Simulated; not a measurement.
**Molecular dynamics of C$_{3}$H$_{4}$O**

input.yaml

```yaml
crystal:
  periodic: [false, false, false]
  atoms:
    - { symbol: C, position_ang: [0.30371, 1.598988, -1.320449] }
    - { symbol: C, position_ang: [0.48486, 0.546331, -0.776705] }
    - { symbol: O, position_ang: [0.693705, -0.588326, -0.201504] }
    - { symbol: C, position_ang: [-0.218092, -0.957854, 0.818586] }
    - { symbol: H, position_ang: [0.153326, 2.532084, -1.811034] }
    - { symbol: H, position_ang: [-0.202576, -0.224909, 1.629128] }
    - { symbol: H, position_ang: [0.108384, -1.927309, 1.190192] }
    - { symbol: H, position_ang: [-1.231118, -1.036305, 0.415987] }
basis:
  gaussian: { orbitals: def2-SVP }
hamiltonian:
  xc: { name: BHLYP }
md:
  timestep: 1.0
  n_steps: 300
  ensemble: nve
  temperature: 1000.0
  initial_velocities: maxwell_boltzmann
  seed: 205125
scf:
  lower_state_search: "off"
```

Run as:

```bash
$ dft run input.yaml --threads 1 --pin off --max-ram 2048MiB --backend cpu --events-out ev --progress --plain --runs-dir out
```

It starts from a relaxed structure.

Output, in part (step lines, the closing report, with atoms numbered from 0):

```
md step     0: t =     0.00 fs  T =  1000.0 K  F+E_penalty+E_count = -5213.31028007 eV  E_kin = 0.775560 eV  conserved = -5212.53472008 eV  (14 SCF iters)
md step     1: t =     1.00 fs  T =   925.8 K  F+E_penalty+E_count = -5213.24940609 eV  E_kin = 0.718048 eV  conserved = -5212.53135834 eV  (19 SCF iters)
md step     2: t =     2.00 fs  T =   758.4 K  F+E_penalty+E_count = -5213.11387768 eV  E_kin = 0.588198 eV  conserved = -5212.52567960 eV  (19 SCF iters)
md step     3: t =     3.00 fs  T =   600.5 K  F+E_penalty+E_count = -5212.98861593 eV  E_kin = 0.465752 eV  conserved = -5212.52286354 eV  (19 SCF iters)
md step     4: t =     4.00 fs  T =   509.5 K  F+E_penalty+E_count = -5212.91868228 eV  E_kin = 0.395172 eV  conserved = -5212.52350997 eV  (19 SCF iters)
md step     5: t =     5.00 fs  T =   476.7 K  F+E_penalty+E_count = -5212.89559968 eV  E_kin = 0.369711 eV  conserved = -5212.52588860 eV  (18 SCF iters)
md step     6: t =     6.00 fs  T =   457.9 K  F+E_penalty+E_count = -5212.88312372 eV  E_kin = 0.355105 eV  conserved = -5212.52801879 eV  (19 SCF iters)
md step     7: t =     7.00 fs  T =   420.8 K  F+E_penalty+E_count = -5212.85294675 eV  E_kin = 0.326318 eV  conserved = -5212.52662882 eV  (19 SCF iters)
[... lines left out ...]
md step   297: t =   297.00 fs  T =   766.3 K  F+E_penalty+E_count = -5213.12627464 eV  E_kin = 0.594320 eV  conserved = -5212.53195456 eV  (20 SCF iters)
md step   298: t =   298.00 fs  T =   736.0 K  F+E_penalty+E_count = -5213.09975116 eV  E_kin = 0.570839 eV  conserved = -5212.52891253 eV  (20 SCF iters)
md step   299: t =   299.00 fs  T =   661.1 K  F+E_penalty+E_count = -5213.03900970 eV  E_kin = 0.512734 eV  conserved = -5212.52627524 eV  (19 SCF iters)
md step   300: t =   300.00 fs  T =   594.4 K  F+E_penalty+E_count = -5212.98633401 eV  E_kin = 0.460974 eV  conserved = -5212.52535966 eV  (19 SCF iters)
Total energy: -5212.98647609 eV, -191.5737195073 hartree
Atom 0 at     0.472474     1.224166    -1.802236 Å, force     0.250661     0.001498     0.407521 eV/Å
Atom 1 at     0.425055     0.629526    -0.760333 Å, force     0.209182    -1.696526     1.918929 eV/Å
Atom 2 at     0.490104    -0.029625     0.412165 Å, force     0.812663     3.052947    -2.252014 eV/Å
Atom 3 at    -0.127881    -1.224949     0.626311 Å, force    -2.704683    -1.093384     1.862818 eV/Å
Atom 4 at     0.671878     1.794541    -2.683033 Å, force    -0.293788    -0.090061    -0.010331 eV/Å
Atom 5 at    -0.034897    -1.444707     1.755635 Å, force    -0.115236     0.308237    -1.887996 eV/Å
Atom 6 at     0.295096    -2.044880     0.070491 Å, force     0.406755    -0.383701    -0.380907 eV/Å
Atom 7 at    -1.245735    -1.171558     0.377839 Å, force     1.434445    -0.099009     0.341981 eV/Å
Dipole moment:    -0.127801    -0.288381     0.009933 e Å
```

The steps, from the saved trajectory:

```tsv
time (fs)	T (K)	potential energy less start (eV)	conserved less start (meV/atom)
0	1000	0.000	0.00
10	616	0.302	0.53
20	443	0.441	1.20
30	589	0.331	1.48
40	602	0.319	1.26
50	382	0.490	1.33
60	463	0.426	1.15
70	744	0.206	0.93
80	536	0.370	1.35
90	325	0.535	1.46
100	528	0.375	1.20
110	558	0.353	1.31
120	356	0.511	1.44
130	441	0.444	1.38
140	699	0.240	0.77
150	608	0.309	0.58
160	376	0.492	1.03
170	604	0.312	0.59
180	742	0.203	0.32
190	576	0.333	0.48
200	582	0.329	0.59
210	643	0.285	0.95
220	628	0.297	1.00
230	566	0.346	1.22
240	447	0.438	1.08
250	348	0.516	1.29
260	482	0.411	1.12
270	595	0.324	1.25
280	527	0.377	1.29
290	416	0.465	1.53
300	594	0.324	1.17
```

The run went to its last step. The conserved energy stayed within 2 meV per atom of its start (net change 1.2 meV per atom), so the integration is sound. Over the second half the temperature averaged 0.54 of the 1000 K drawn at the start: a run that starts near a minimum puts about half its kinetic energy into the potential. A run of 0.3 ps of so small a system gives no equilibrium averages.

The same pairs are bonded in the first frame and the last. Pairs count as bonded within 1.25 times the sum of covalent radii (0.12 Å more for H–H).

Last frame:

```xyz
8
Properties=species:S:1:pos:R:3
C 0.472 1.224 -1.802
C 0.425 0.629 -0.760
O 0.490 -0.030 0.412
C -0.128 -1.225 0.626
H 0.672 1.794 -2.683
H -0.035 -1.445 1.756
H 0.295 -2.045 0.070
H -1.246 -1.172 0.378
```

The run took 6.3 min on 1 thread of Arm Neoverse V2, on a shared host, peak memory 0.12 GiB.
